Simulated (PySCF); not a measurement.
Method: M06-2X/def2-TZVP // B3LYP-D3(BJ)/def2-TZVP run with PySCF. Gas-phase values, no solvent. Delta-SCF ions had no search for a lower state. 

Reference species (SMILES): `CC(C)=O` (neutral, multiplicity 1).

S1 oscillator strength: 0.000
HOMO: -8.86 eV
vertical ionisation energy (Delta-SCF): 9.79 eV

Changed species: `C1COC1`.

Q: Give the shifts of the S1 oscillator strength, HOMO and vertical ionisation energy (Delta-SCF).

A: the S1 oscillator strength is nearly the same; the HOMO rises by 0.09 eV, to -8.77 eV; the vertical ionisation energy (Delta-SCF) increases by 0.03 eV, to 9.82 eV.
